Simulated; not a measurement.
C5H12N⁺, a doped cluster cut from the lattice of diamond (N on a surface site), relaxed as a singlet with RKS r2SCAN-D4/def2-SVP, starting from the r2SCAN-D4/def2-SVP geometry of the neutral doublet. Force threshold 0.02 eV/Å.

Start:

```xyz
18

C    -0.3709   -1.1272   -0.7757
C     0.4510    1.3447   -0.6006
C     0.8441   -1.1576    1.4750
C    -0.4325   -1.3990    0.7476
N     0.0029    1.7655    0.7239
C    -0.5162    0.3314   -1.2176
H    -1.1712   -1.7074   -1.2693
H     0.5800   -1.5335   -1.1691
H     0.5781    2.1904   -1.3128
H     1.4486    0.8800   -0.4953
H     1.0091   -0.2244    2.0165
H     1.6747   -1.8644    1.3703
H    -1.2381   -0.7847    1.1851
H    -0.7269   -2.4583    0.8764
H    -0.8620    2.3012    0.6352
H     0.6829    2.4018    1.1403
H    -1.5487    0.6767   -1.0142
H    -0.4048    0.3648   -2.3158
```

```tsv
step	energy (eV)	largest force component (eV/Å)	SCF passes
1	-6852.1853	2.285	36
2	-6852.4326	1.508	21
3	-6852.6455	0.963	21
4	-6852.9052	1.260	21
5	-6853.3648	1.629	21
6	-6854.0145	1.684	20
7	-6854.7186	2.205	19
8	-6855.5562	1.043	25
9 (rejected)	-6854.9822	5.633	24
10	-6855.7365	0.564	19
11	-6855.7521	0.206	19
12	-6855.7591	0.032	20
13	-6855.7592	0.019	20
```

Force components are those of the run's own axes.

End:

```csv
atom,x (Å),y (Å),z (Å)
C1,-0.425,-1.150,-0.828
C2,0.512,1.187,-0.704
C3,0.535,-0.293,1.339
C4,-0.509,-1.191,0.699
N5,0.399,1.116,0.803
C6,-0.532,0.287,-1.342
H7,-1.223,-1.768,-1.266
H8,0.531,-1.594,-1.160
H9,0.402,2.243,-0.989
H10,1.537,0.862,-0.944
H11,0.442,-0.236,2.433
H12,1.560,-0.612,1.090
H13,-1.516,-0.885,1.039
H14,-0.357,-2.212,1.082
H15,-0.519,1.491,1.085
H16,1.101,1.729,1.239
H17,-1.541,0.693,-1.143
H18,-0.396,0.333,-2.433
```

Bonds formed: C3–N5 (atoms count from 1).

No frequencies were taken in this run, so the end may be a saddle point.

Hardware: 4 threads of Intel Xeon 6975P-C on a shared host. Wall time 15 s.
